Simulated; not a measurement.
Calculated with an electronic-structure code (gas phase, PBE0-D4/def2-TZVP geometries, no zero-point term in ΔE). CBS: MP2 limit from def2 TZ/QZ plus the TZ coupled-cluster correction, frozen cores. This one scheme is used for every species. DFT in def2-TZVPP. B3LYP here is the variant with VWN-RPA as its local correlation; programs differ in this. HSE06 is defined as in plane-wave codes. One conformer a species, not always the lowest.

`CC(F)CCF` + `C=N` → `C=NC(C)F` + `CCF`  (substitution at a C–C bond)

| level | ΔE (kcal/mol) | difference from CCSD(T)/CBS |
| --- | --- | --- |
| LDA (SPW92) | -4.5 | -3.3 |
| PBE-D4 | -3.4 | -2.2 |
| revPBE-D4 | -3.1 | -1.9 |
| BLYP-D4 | -3.4 | -2.2 |
| r2SCAN-D4 | -3.3 | -2.1 |
| B97M-V | -2.5 | -1.3 |
| PBE0-D4 | -2.8 | -1.6 |
| B3LYP-D4 | -3.0 | -1.8 |
| r2SCANh-D4 | -3.1 | -1.9 |
| r2SCAN0-D4 | -2.8 | -1.6 |
| HSE06-D4 | -2.8 | -1.6 |
| BHLYP-D4 | -2.5 | -1.3 |
| CAM-B3LYP-D4 | -2.8 | -1.6 |
| ωB97X-V | -2.0 | -0.8 |
| B2PLYP | -2.8 | -1.6 |
| PBE-QIDH | -2.4 | -1.2 |
| PBE | -3.7 | -2.5 |
| revPBE | -3.6 | -2.4 |
| BLYP | -4.0 | -2.8 |
| r2SCAN | -3.5 | -2.3 |
| B3LYP | -3.4 | -2.2 |
| r2SCANh | -3.2 | -2.0 |
| r2SCAN0 | -3.0 | -1.8 |
| HSE06 | -3.1 | -1.9 |
| BHLYP | -2.9 | -1.7 |
| CAM-B3LYP | -3.1 | -1.9 |
| RPA@PBE/def2-TZVPP | -0.3 | 0.9 |
| HF/def2-SVP | -3.3 | -2.1 |
| CCSD/def2-SVP | -2.0 | -0.8 |
| CCSD(T)/def2-SVP | -2.2 | -1.0 |
| HF/def2-TZVPP | -2.4 | -1.2 |
| MP2/def2-TZVPP | -1.8 | -0.6 |
| SCS-MP2/def2-TZVPP | -1.7 | -0.5 |
| CCSD/def2-TZVPP | -1.1 | 0.1 |
| CCSD(T)/def2-TZVPP | -1.3 | -0.1 |
| HF/def2-QZVPP | -2.4 | -1.2 |
| SCS-MP2/def2-QZVPP | -1.6 | -0.4 |
| HF/CBS(def2) | -2.4 | -1.2 |
| MP2/CBS(def2) | -1.8 | -0.6 |
| CCSD/CBS(def2) | -1.1 | 0.1 |
| CCSD(T)/CBS | -1.2 | 0 |

Largest T1 diagnostic among the species: 0.012.

At CCSD(T), def2-SVP lies −1.0 kcal/mol from the extrapolated value and def2-TZVPP −0.1 kcal/mol. Leaving LDA and LC-ωPBE aside and taking each functional with its dispersion term where it has one, the values, not all of them listed here, spread over 1.6 kcal/mol, from BLYP-D4 to ωB97M-V. LDA lies −0.8 kcal/mol from PBE without D4.

CCSD(T)/CBS has its own doubt, a few kJ/mol and more with outer-core shells, so smaller differences from it don't rank the levels.

Wall-clock times of runs on species here (5 to 14 atoms): BLYP-D4/def2-TZVPP single point (4 runs), 0.9 to 1.3 s each on 2 to 4 threads; PBE0-D4/def2-TZVPP single point (4 runs), 0.8 to 1.6 s each on 2 to 4 threads; HSE06-D4/def2-TZVPP single point, 1.7 s on 2 threads; r2SCAN-D4/def2-TZVPP single point (4 runs), 1.8 to 3 s each on 2 to 4 threads; PBE0-D4/def2-TZVP relaxation (4 runs), 8.5 to 11 s each on 2 to 4 threads; PBE0-D4/def2-TZVP vibrational analysis (4 runs), 11 to 91 s each on 2 to 4 threads. They ran on AMD EPYC 9R45 or Intel Xeon 6975P-C (where recorded). Some hosts were shared, and the program was a development build.
